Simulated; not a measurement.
Input file:

```yaml
crystal:
  periodic: [false, false, false]
  atoms:
    - {symbol: Ge, position_ang: [-0.015433, -0.009008, 1.687006]}
    - {symbol: C, position_ang: [-0.016266, -0.025151, -0.245747]}
    - {symbol: O, position_ang: [0.031698, 0.034159, -1.441260]}
basis:
  gaussian: {orbitals: cc-pVDZ}
magnetization: {spin_polarized: false}
correlation: {method: mp2, electrons: all}
scf: {lower_state_search: full}
```

```sh
$ dft run in.yaml --threads 1 --pin off --events-out ev --progress --plain --max-ram 2393MiB
```

Output:

```
591 factors; integrals over basis functions are off by at most 1.2e-3 eV
mean field evaluation 1: about -59535.8757 eV, gradient 2.8e1 eV
mean field evaluation 2: about -59536.1011 eV, gradient 2.8e1 eV
mean field evaluation 4: about -59538.1067 eV, gradient 2.8e0 eV
mean field evaluation 8: about -59538.1563 eV, gradient 4.0e-1 eV
mean field evaluation 16: about -59538.1578 eV, gradient 1.1e-5 eV
mean field evaluation 32: about -59538.1578 eV, gradient 1.1e-9 eV
mean field evaluation 64: about -59538.1577 eV, gradient 2.2e-3 eV
mean field evaluation 96: about -59538.1572 eV, gradient 2.3e-3 eV
mean field evaluation 128: about -59538.1556 eV, gradient 4.8e-3 eV
mean field evaluation 160: about -59538.1578 eV, gradient 3.1e-4 eV
mean field -59538.15778843 eV, -2187.9869423121 hartree, gradient 5.6e-10 eV, S^2 0.000000; 7 other end points of the search recorded, 0 dependent functions left out; unrestricted orbitals would lower it
reference -59538.15778843 eV, -2187.9869423121 hartree; 23, 23 occupied and 32, 32 virtual orbitals, 591 factors
second order -11.13629211 eV of doubles, -0.00000000 eV of singles
Total energy: -59549.29408054 eV, -2188.3961934985 hartree
```

Ran on 1 thread of Arm Neoverse V1, shared host: 4 s wall, 0.11 GiB peak host memory.
